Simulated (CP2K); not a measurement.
# C2F2N− (SMILES N#C[C-](F)F) at PM6

What is the energy change on altering one bond length of C2F2N− at PM6? 

The results are computed with CP2K 2026.2.

3 further runs of the same task are left out: 2 that didn't finish, 1 set aside as unsound or not needed.

## 1. The structure to begin with

The species is C2F2N− (5 atoms), meant as a singlet with charge -1. As SMILES, `N#C[C-](F)F`. The coordinates come from a GFN2-xTB relaxation.

Bond lengths: N1–C2 1.179 Å, C2–C3 1.329 Å, C3–F4 1.401 Å, C3–F5 1.401 Å. Angles: N1–C2–C3 179.5°, C2–C3–F4 125.6°, C2–C3–F5 125.5°, F4–C3–F5 108.9°.

## 2. A single-point energy at PM6

File job.inp:

```
&GLOBAL
 PROJECT job
 RUN_TYPE ENERGY
 PRINT_LEVEL MEDIUM
&END

&FORCE_EVAL
 METHOD QUICKSTEP
 &DFT
  CHARGE -1
  MULTIPLICITY 1
  &QS
   METHOD PM6
   EPS_DEFAULT 1.0E-10
   &SE
    &COULOMB
     CUTOFF [angstrom] 50
     RC_RANGE [angstrom] 0
    &END
    &EXCHANGE
     CUTOFF [angstrom] 50
     RC_RANGE [angstrom] 0
    &END
   &END
  &END
  &POISSON
   PERIODIC NONE
   POISSON_SOLVER ANALYTIC
  &END
  &SCF
   SCF_GUESS ATOMIC
   EPS_SCF 1.0E-07
   MAX_SCF 80
   ADDED_MOS 4
   &DIAGONALIZATION
    ALGORITHM STANDARD
   &END
   &MIXING
    METHOD DIRECT_P_MIXING
    ALPHA 0.4
   &END
  &END
  &PRINT
   &MOMENTS
    PERIODIC F
    REFERENCE COM
    MAX_MOMENT 1
   &END
   &MO ON
    ENERGIES T
    OCCUPATION_NUMBERS T
    NDIGITS 6
    &EACH
     QS_SCF 0
    &END
    ADD_LAST NUMERIC
   &END
   &HIRSHFELD OFF
   &END
  &END
 &END
 &SUBSYS
  &CELL
   ABC [angstrom] 14.6 14.2 14.4
   PERIODIC NONE
  &END
  &COORD
   N      1.347310    -0.686630     1.409120
   C      0.576020    -0.296490     0.606720
   C     -0.284660     0.145590    -0.304630
   F     -1.221850    -0.638910    -0.989220
   F     -0.416820     1.476430    -0.721990
  &END
  &TOPOLOGY
   &CENTER_COORDINATES
   &END
  &END
 &END
&END
```

Run with:

```
OMP_NUM_THREADS=1 cp2k.psmp -i job.inp > job.out 2>&1
```

Output:

```text
CP2K| version string:                                       CP2K version 2026.2
[...]
 GLOBAL| Method name                                                        CP2K
[...]
 GLOBAL| Run type                                                         ENERGY
[...]
                             - Atoms:                                          5
[...]
                             - Spherical basis functions:                     20
[...]
 Number of electrons:                                                         28
[...]
     1 P_Mix/Diag. 0.40E+00    0.0     0.74780712       -45.7119080449 -4.57E+01
[...]
    27 DIIS/Diag.  0.58E-07    0.0     0.00000007       -50.2118629729 -6.39E-14
  *** SCF run converged in    27 steps ***
  Core-core repulsion energy [eV]:                           1749.67777060485855
  Core Hamiltonian energy [eV]:                             -2293.75705939587260
  Two-electron integral energy [eV]:                        -1644.50997743562039
  Electronic energy [eV]:                                   -3116.01204811368279
  Total energy [eV]:                                        -1366.33427750882424
  Atomic reference energy [eV]:                              1363.02919399185271
  Heat of formation [kcal/mol]:                               -76.21704257020382
[...]
 SE_DIPOLE| Moment [Debye]          2.26505679      -1.14290828       2.30015565
 SE_DIPOLE| Derivative [a.u.]       0.00000000       0.00000000       0.00000000
 ENERGY| Total FORCE_EVAL ( QS ) energy [hartree]            -50.211862972916038
[...]
```

It took 0.95 s on 1 thread of Intel Xeon Platinum 8488C (Sapphire Rapids), shared host; peak memory 0.19 GiB.

## 3. The distorted shape, same level

File gas.inp:

```
&GLOBAL
   PROJECT_NAME gas
   RUN_TYPE ENERGY
   PRINT_LEVEL MEDIUM
&END GLOBAL
&FORCE_EVAL
   METHOD QS
   &DFT
      CHARGE -1
      &QS
         METHOD PM6
         EPS_DEFAULT 1.0E-10
         &SE
            &COULOMB
               CUTOFF [angstrom] 50
               RC_RANGE [angstrom] 0
            &END COULOMB
            &EXCHANGE
               CUTOFF [angstrom] 50
               RC_RANGE [angstrom] 0
            &END EXCHANGE
         &END SE
      &END QS
      &POISSON
         PERIODIC NONE
         POISSON_SOLVER ANALYTIC
      &END POISSON
      &SCF
         SCF_GUESS ATOMIC
         EPS_SCF 1.0E-07
         MAX_SCF 80
         ADDED_MOS 4
         &DIAGONALIZATION
            ALGORITHM STANDARD
         &END DIAGONALIZATION
         &MIXING
            METHOD DIRECT_P_MIXING
            ALPHA 0.4
         &END MIXING
      &END SCF
      &PRINT
         &MOMENTS
            PERIODIC F
            REFERENCE COM
            MAX_MOMENT 1
         &END MOMENTS
         &MO ON
            ENERGIES T
            OCCUPATION_NUMBERS T
            NDIGITS 6
            &EACH
               QS_SCF 0
            &END EACH
            ADD_LAST NUMERIC
         &END MO
         &HIRSHFELD OFF
         &END HIRSHFELD
      &END PRINT
   &END DFT
   &SUBSYS
      &CELL
         ABC 14.5 14.1 14.3
         PERIODIC NONE
      &END CELL
      &COORD
         N      1.261257    -0.642430     1.318001
         C      0.489967    -0.252290     0.515601
         C     -0.284660     0.145590    -0.304630
         F     -1.221850    -0.638910    -0.989220
         F     -0.416820     1.476430    -0.721990
      &END COORD
      &TOPOLOGY
         &CENTER_COORDINATES
         &END CENTER_COORDINATES
      &END TOPOLOGY
   &END SUBSYS
&END FORCE_EVAL
```

Run with:

```
OMP_NUM_THREADS=1 cp2k.psmp gas.inp > gas.out
```

Output:

```text
CP2K| version string:                                       CP2K version 2026.2
[...]
 GLOBAL| Method name                                                        CP2K
[...]
 GLOBAL| Run type                                                         ENERGY
[...]
                             - Atoms:                                          5
[...]
                             - Spherical basis functions:                     20
[...]
 Number of electrons:                                                         28
[...]
     1 P_Mix/Diag. 0.40E+00    0.0     0.74087641       -45.5577450776 -4.56E+01
[...]
    26 DIIS/Diag.  0.60E-07    0.0     0.00000004       -50.1772256946 -8.53E-14
  *** SCF run converged in    26 steps ***
  Core-core repulsion energy [eV]:                           1788.71928811143130
  Core Hamiltonian energy [eV]:                             -2296.72991874264198
  Two-electron integral energy [eV]:                        -1714.76223720235885
  Electronic energy [eV]:                                   -3154.11103734382186
  Total energy [eV]:                                        -1365.39174923239034
  Atomic reference energy [eV]:                              1363.02919399185271
  Heat of formation [kcal/mol]:                               -54.48182244650361
[...]
 SE_DIPOLE| Moment [Debye]          2.54259887      -1.28710064       2.60852099
 SE_DIPOLE| Derivative [a.u.]       0.00000000       0.00000000       0.00000000
 ENERGY| Total FORCE_EVAL ( QS ) energy [hartree]            -50.177225694584202
[...]
```

Run time: 1.2 s. Hardware: 1 thread of Intel Xeon Platinum 8488C (Sapphire Rapids), shared host; peak memory 0.18 GiB.

## 4. Outcome

Level: PM6.

```
                                                         quantity           value
                                        first shape: total energy    -50.21186 Eh
                                         first shape: HOMO energy        -2.78 eV
                                         first shape: LUMO energy         6.24 eV
                                       first shape: HOMO–LUMO gap         9.02 eV
                                   first shape: heat of formation  -76.2 kcal/mol
                                    distorted shape: total energy    -50.17723 Eh
                                     distorted shape: HOMO energy        -2.95 eV
                                     distorted shape: LUMO energy         6.10 eV
                                   distorted shape: HOMO–LUMO gap         9.04 eV
                               distorted shape: heat of formation  -54.5 kcal/mol
energy change with the C2–C3 bond shortened from 1.329 to 1.196 Å        0.943 eV
```

What this shows: With the C2–C3 bond shortened from 1.329 to 1.196 Å the energy rises by 0.94 eV (90.9 kJ/mol). The first shape isn't relaxed at this level, so the change isn't measured from a minimum.
